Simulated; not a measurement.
## LiTaO3 (R3c, No. 161): smallest direct gap on the k points sampled by level of theory

No measured value is used here.

```json
[
 {"level (code)": "LDA", "value (eV)": "3.85", "cell (Å³/atom)": "10.14"},
 {"level (code)": "PBE", "value (eV)": "3.94", "cell (Å³/atom)": "10.57"},
 {"level (code)": "PBEsol", "value (eV)": "3.87", "cell (Å³/atom)": "10.57"},
 {"level (code)": "dielectric-dependent PBEsol hybrid", "value (eV)": "5.65", "cell (Å³/atom)": "10.57"},
 {"level (code)": "PBE0", "value (eV)": "6.21", "cell (Å³/atom)": "10.57"}
]
```

Computed values are for a static lattice. Levels without +SOC have no spin–orbit coupling; where heavier elements are present it shifts gaps, mostly down, and can invert bands.  The dielectric-dependent PBEsol hybrid took an exact-exchange fraction of 0.198 (1/ε∞ as computed). Values are at the measured cell; LDA at the level's own equilibrium cell. Cutoffs and k meshes differ between the levels. The program's density-functional and Hartree–Fock values are scalar-relativistic unless marked +SOC, with PAW data made under PBE.

The program is a quantum-chemistry and plane-wave code.
